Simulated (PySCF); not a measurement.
Ligand series Pt(CO)3L. All species are isolated molecules in the gas phase. One relaxed conformer stands for each flexible species; it need not be the lowest. Multiplicities are imposed; where one is given, others were not computed. Strings in code marks are SMILES.

Level of theory: TPSSh-D3(BJ)/def2-TZVP // TPSS-D3(BJ)/def2-SVP (PySCF 2.14.0). All candidates: neutral, multiplicity 1. 

| Quantity | Result |
|---|---|
| LUMO | -3.16 eV |
| HOMO | -7.05 eV |
| HOMO–LUMO gap | 3.88 eV |

Problem. Which member has these values?
A. `N#N`
B. [Pt(CO)3(C2H4)]
C. [Pt(CO)3(H2O)]
D. `c1ccncc1`

Solution. C, [Pt(CO)3(H2O)]. The others give `c1ccncc1`: -1.31 eV, -6.61 eV, 5.30 eV; `N#N`: -1.31 eV, -11.14 eV, 9.83 eV; [Pt(CO)3(C2H4)]: -1.95 eV, -6.49 eV, 4.54 eV
